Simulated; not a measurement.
Pulling on the Li1–Cl2 bond in LiCl (multiplicity 1 held). Energies count from the point at 2.017 Å.


```json
[
 {"level": "R-HF/6-31G", "energy at R = 8.067 Å (eV)": "4.661", "minus FCI/6-31G": "0.738", "cost": "-"},
 {"level": "U-HF/6-31G", "energy at R = 8.067 Å (eV)": "3.347", "minus FCI/6-31G": "-0.576", "cost": "-"},
 {"level": "R-MP2/6-31G", "energy at R = 8.067 Å (eV)": "4.713", "minus FCI/6-31G": "0.790", "cost": "-"},
 {"level": "U-MP2/6-31G", "energy at R = 8.067 Å (eV)": "3.887", "minus FCI/6-31G": "-0.036", "cost": "-"},
 {"level": "R-SCS-MP2/6-31G", "energy at R = 8.067 Å (eV)": "4.708", "minus FCI/6-31G": "0.785", "cost": "-"},
 {"level": "U-SCS-MP2/6-31G", "energy at R = 8.067 Å (eV)": "3.866", "minus FCI/6-31G": "-0.057", "cost": "-"},
 {"level": "U-CCSD/6-31G", "energy at R = 8.067 Å (eV)": "3.907", "minus FCI/6-31G": "-0.016", "cost": "-"},
 {"level": "U-CCSD(T)/6-31G", "energy at R = 8.067 Å (eV)": "3.920", "minus FCI/6-31G": "-0.003", "cost": "×1"},
 {"level": "FCI/6-31G", "energy at R = 8.067 Å (eV)": "3.923", "minus FCI/6-31G": "0.000", "cost": "×5"}
]
```

 Full CI is exact for the correlated electrons in its own basis alone.

The rows run from 3.347 (U-HF/6-31G) to 4.713 eV (R-MP2/6-31G).

R- and RO- levels are restricted; in cc, def2 and unpolarised 6-31G sets they are followed outwards from rest. U- levels take the lowest unrestricted solution at each point, which mixes spins at long bonds. Full CI gives the lowest state of the spin. Curves can end on different states.

Cores are frozen in the correlated methods.

Doubts at one or more of the structures used: a restricted determinant that unrestricted orbitals would lower (R-HF/6-31G, R-MP2/6-31G, R-SCS-MP2/6-31G); a spin-contaminated determinant (U-HF/6-31G, U-MP2/6-31G, U-SCS-MP2/6-31G, U-CCSD/6-31G, U-CCSD(T)/6-31G).

Run with an electronic-structure code (Gaussian orbitals). Values without a source in brackets are computed.

Costs are rough ratios of core time to U-CCSD(T)/6-31G (about 0.7 s over the structures, on one shared machine); a dash marks a level with no comparable run of its own.

The program is a code for electronic structure.
